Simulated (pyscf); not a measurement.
Optimised with ωB97X-D3(BJ)/def2-SVP in PySCF. MP2 and CC: frozen core, UHF for open shells. ΔMP2 is the change of the MP2 total energy from the triple- to the quadruple-zeta basis.

### Question
For •HC=N–CH₃ → hydrogen cyanide (HC≡N) + methyl (CH₃•), a bond scission (doublet surface; C–N broken, none formed), PBE/def2-TZVP gives ΔE‡ = 22.5 kcal/mol and ΔE = +13.8 kcal/mol (zero: the reactant's lowest minimum found). In which direction and how far do PBE0-D3(BJ)/def2-TZVP, M06-2X/def2-TZVP, CCSD(T)/def2-TZVPP + ΔMP2(QZVPP) move these?

### Answer
PBE0-D3(BJ): ΔE‡ = 26.0 kcal/mol, ΔE = +13.6 kcal/mol; M06-2X: ΔE‡ = 25.1 kcal/mol, ΔE = +8.3 kcal/mol; CCSD(T): ΔE‡ = 23.4 kcal/mol, ΔE = +5.0 kcal/mol. PBE's barrier lies under all of them, by 0.9 to 3.5 kcal/mol. Its reaction energy matches one of them and lies within 8.9 kcal/mol of the others. On the reactant side the descent ends in the cis isomer (H and CH₃ on the same side of C=N; the lowest minimum is trans), 4.5 kcal/mol over the lowest minimum found and 21.7 kcal/mol under the saddle at ωB97X-D3(BJ). At ωB97X-D3(BJ) the barrier from the zero used here is 26.2 kcal/mol. This is the saddle that the search found; another between the same sides may lie lower. The CCSD(T) − MP2 part came from the unnamed code, without density fitting, on the same reference. A UHF reference is spin-contaminated (<S²> up to 1.00), which harms MP2 most.
